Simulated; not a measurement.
Consider the hydrogenolysis of a C–F bond: `C=NC(C)(O)F` + H₂ → `C=NC(C)O` + H–F.

Program: an electronic-structure code. Geometries: PBE0-D4/def2-TZVP. ΔE: electronic, gas phase. CCSD(T)/CBS is the MP2 limit (def2-TZVPP, def2-QZVPP) plus CCSD(T) − MP2 in def2-TZVPP, frozen cores. This one scheme is used for every species. DFT in def2-TZVPP. B3LYP here is the variant with VWN-RPA as its local correlation; programs differ in this. Each species was taken in one conformer, which may not be the lowest.

CCSD(T)/CBS gives -0.56 eV.

Question: Another level gave -0.52 eV. Which?
A. ωB97X-V/def2-TZVPP
B. B3LYP-D4/def2-TZVPP
C. MP2/def2-TZVPP
D. CCSD(T)/def2-TZVPP

Answer: D. CCSD(T)/def2-TZVPP -0.52, B3LYP-D4 -0.46, MP2/def2-TZVPP -0.58, ωB97X-V -0.39 eV.

Largest T1 diagnostic among the species: 0.012.

From PBE to PBE0 (25 % exact exchange), in def2-TZVPP and without D4, ΔE moves by −0.05 eV.

CCSD(T)/CBS has its own doubt, a few kJ/mol and more with outer-core shells, so smaller differences from it don't rank the levels.

Wall times of runs on species here (2 to 12 atoms): CCSD(T)/def2-QZVPP single point (2 runs), 0.15 to 0.75 s each on 2 threads; CCSD(T)/def2-TZVPP single point (4 runs), 0.1 s to 2.7 min each on 2 to 4 threads. The processor was Arm Neoverse V2 (where recorded). Some hosts were shared, and the program was a development build.
